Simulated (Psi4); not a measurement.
**UHF/cc-pVDZ (ints tolerance 1e-06, sweep point 3) run of CHF2S (SMILES F[C](F)S)**

What is the vertical ionisation energy of CHF2S at UHF/cc-pVDZ (ints tolerance 1e-06, sweep point 3)? 

The results are computed with Psi4 1.11.

4 further runs of the same task are left out: 4 set aside as unsound or not needed.

### 1 The system as given

CHF2S: 5 atoms, total charge 0, spin state doublet. SMILES: `F[C](F)S`. Geometry: relaxed at GFN2-xTB. This is one conformer, not always the lowest.

Bond lengths: F1–C2 1.342 Å, C2–F3 1.332 Å, C2–S4 1.748 Å, S4–H5 1.336 Å. Angles: F1–C2–F3 109.5°, F1–C2–S4 117.1°, F3–C2–S4 115.6°, C2–S4–H5 93.0°.

### 2 A single-point energy at UHF/cc-pVDZ (ints tolerance 1e-06, sweep point 3)

Input file calc.in:

```
memory 1.6 GB

molecule molecule1 {
  0 2
  F      1.059930     0.084330     0.946710
  C      0.237900    -0.492110     0.056920
  F     -0.201370    -1.651490     0.543360
  S     -0.976730     0.526160    -0.679570
  H     -0.119740     1.533120    -0.867410
  symmetry c1
}

set basis cc-pVDZ
set reference uhf
set puream true
set scf_type direct
set ints_tolerance 1e-06
set maxiter 150

result, w = energy("hf", return_wfn=True)
```

Started as:

```bash
$ psi4 calc.in calc.out -n 1
```

calc.out:

```text
[...]
  Running in c1 symmetry.
[...]
  Nuclear repulsion =  160.364331056783385
[...]
  Multiplicity = 2
[...]
  Nalpha       = 21
  Nbeta        = 20
[...]
    Number of basis functions: 65
[...]
   @DF-UHF iter   1:  -634.71927098895492   -4.42833e-01   6.11557e-03 DIIS/ADIIS
[...]
   @UHF iter  15:  -634.80625226495511   -7.54108e-09   4.32748e-07 DIIS
[...]
   @S^2 Observed:                7.611658876E-01
[...]
    Orbital Energies [Eh]
    ---------------------
    Alpha Occupied:
       1A    -91.998362     2A    -26.346385     3A    -26.341380
       4A    -11.446681     5A     -9.003327     6A     -6.686140
       7A     -6.683792     8A     -6.681349     9A     -1.701303
      10A     -1.636927    11A     -1.084520    12A     -0.914426
      13A     -0.792142    14A     -0.784625    15A     -0.758974
      16A     -0.699065    17A     -0.655442    18A     -0.613369
      19A     -0.552861    20A     -0.465229    21A     -0.367994
    Alpha Virtual:
      22A      0.139249    23A      0.205407    24A      0.302321
      25A      0.352574    26A      0.504484    27A      0.597200
[...]
  @UHF Final Energy:  -634.80625226495511
   => Energetics <=
    Nuclear Repulsion Energy =            160.3643310567833851
    One-Electron Energy =               -1198.6226085960815908
    Two-Electron Energy =                 403.4520252743431001
    Total Energy =                       -634.8062522649551056
  UHF NO Occupations:
  HONO-2 :   19  A 1.9987091
  HONO-1 :   20  A 1.9968412
[...]
 Multipole Moments:
 ------------------------------------------------------------------------------------
     Multipole            Electronic (a.u.)      Nuclear  (a.u.)        Total (a.u.)
 ------------------------------------------------------------------------------------
 L = 1.  Multiply by 2.5417464519 to convert [e a0] to [Debye]
 Dipole X            :          1.0749449           -1.0834471           -0.0085022
 Dipole Y            :         -2.1710516            2.7369921            0.5659405
 Dipole Z            :          1.7036754           -2.1656932           -0.4620178
 Magnitude           :                                                    0.7306308
[...]
```

Run time: 5.4 s. Hardware: 1 thread of Intel Xeon 6975P-C (Granite Rapids), shared host; peak memory 0.26 GiB.

### 3 The singlet cation at the same level

Input file input.dat:

```
memory 1600 mb

molecule system {
  1 1
  F      1.059930     0.084330     0.946710
  C      0.237900    -0.492110     0.056920
  F     -0.201370    -1.651490     0.543360
  S     -0.976730     0.526160    -0.679570
  H     -0.119740     1.533120    -0.867410
  symmetry c1
}

set {
  puream true
  scf_type direct
  ints_tolerance 1e-06
  maxiter 60
}

result = energy("hf/cc-pVDZ")
print_variables()
```

Started as:

```bash
$ psi4 input.dat output.dat -n 1
```

output.dat:

```text
[...]
  Running in c1 symmetry.
[...]
  Nuclear repulsion =  160.364331056783385
[...]
  Multiplicity = 1
[...]
  Nalpha       = 20
  Nbeta        = 20
[...]
    Number of basis functions: 65
[...]
   @DF-RHF iter   1:  -634.29948419373068   -2.30463e-02   8.81567e-03 ADIIS/DIIS
[...]
   @RHF iter  15:  -634.47566218487145   -1.22604e-08   4.19964e-07 DIIS
[...]
    Orbital Energies [Eh]
    ---------------------
    Doubly Occupied:
       1A    -92.307975     2A    -26.650984     3A    -26.649288
       4A    -11.826293     5A     -9.308824     6A     -6.989986
       7A     -6.987943     8A     -6.986122     9A     -1.990032
      10A     -1.924005    11A     -1.366544    12A     -1.184449
      13A     -1.076394    14A     -1.042236    15A     -1.029896
      16A     -0.954279    17A     -0.940713    18A     -0.891854
      19A     -0.808278    20A     -0.695872
[...]
  @RHF Final Energy:  -634.47566218487145
   => Energetics <=
    Nuclear Repulsion Energy =            160.3643310567833851
    One-Electron Energy =               -1186.4559925541097982
    Two-Electron Energy =                 391.6159993124549032
    Total Energy =                       -634.4756621848714531
[...]
 Multipole Moments:
 ------------------------------------------------------------------------------------
     Multipole            Electronic (a.u.)      Nuclear  (a.u.)        Total (a.u.)
 ------------------------------------------------------------------------------------
 L = 1.  Multiply by 2.5417464519 to convert [e a0] to [Debye]
 Dipole X            :          1.0025749           -1.0834471           -0.0808722
 Dipole Y            :         -1.8320688            2.7369921            0.9049233
 Dipole Z            :          1.1973235           -2.1656932           -0.9683697
 Magnitude           :                                                    1.3278427
[...]
```

Wall time 5.1 s (1 thread of Intel Xeon 6975P-C (Granite Rapids), shared host); peak memory 0.25 GiB.

### 4 Results

At UHF/cc-pVDZ (ints tolerance 1e-06, sweep point 3):

```
                                          quantity          value
                       doublet CHF2S: total energy  -634.80625 Eh
                      doublet CHF2S: dipole moment         1.86 D
 doublet CHF2S: HOMO energy (highest over α and β)      -10.01 eV
  doublet CHF2S: LUMO energy (lowest over α and β)        3.34 eV
                               doublet CHF2S: ⟨S²⟩          0.761
                      singlet cation: total energy  -634.47566 Eh
                       singlet cation: HOMO energy      -18.94 eV
                       singlet cation: LUMO energy       -7.36 eV
                     singlet cation: HOMO–LUMO gap       11.57 eV
vertical ionisation energy (to the singlet cation)       8.996 eV
```

Removing an electron at fixed nuclei costs 9.00 eV (207 kcal/mol). Only the singlet of the ionised species was computed; a triplet could lie lower.
